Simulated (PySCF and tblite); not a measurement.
Results of a calculation; reference values are marked as such.
C₅H₈, numbered as in [CH:1]#[C:2][CH2:3][CH2:4][CH3:5].

Free energies: PBE0-D3(BJ)/pcSseg-1 (IEF-PCM, chloroform) on GFN2-xTB structures plus GFN2-xTB thermal terms, symmetry and mirror images included. Conformers within 3 kcal/mol (GFN2-xTB free energy) were kept, 10 at most. GIAO shieldings: PBE0/pcSseg-1 (IEF-PCM, chloroform). Shifts are against TMS (¹H), TMS (¹³C) at the same level. (PySCF 2.14, tblite 0.8.)

Problem. Predict the averaged NMR shifts at 298.15 K.

Solution. ¹H: 2.34 (H3, 2H), 1.60 (H1, 1H), 1.59 (H4, 2H), 1.12 (H5, 3H) ppm. ¹³C: 92.0 (C2), 75.3 (C1), 27.4 (C4), 22.9 (C3), 16.0 (C5) ppm.

Problem. How do the conformers differ?

Solution. Torsions listed: C2–C3–C4–C5. Of a mirror pair one member is shown.
```json
{"conformer": "1", "shape": "-65°", "weight %": "65.3"}
{"conformer": "2", "shape": "180°", "weight %": "34.7"}
```

| signal | 1 | 2 | average |
| --- | --- | --- | --- |
| H1 | 1.61 | 1.59 | 1.60 |
| H3 | 2.40 | 2.24 | 2.34 |
| H4 | 1.55 | 1.65 | 1.59 |
| H5 | 1.16 | 1.03 | 1.12 |
| C1 | 75.8 | 74.4 | 75.3 |
| C2 | 92.0 | 92.2 | 92.0 |
| C3 | 22.6 | 23.3 | 22.9 |
| C4 | 26.5 | 29.0 | 27.4 |
| C5 | 15.4 | 17.2 | 16.0 |

Shifts are unscaled: against experiment ¹³C can be off by 15 ppm or more and ¹H by 0.8 ppm.

Cost: the run behind this (13 atoms in its input) took 41 s on one thread of Arm Neoverse V2. The host was shared, so the time is rough.
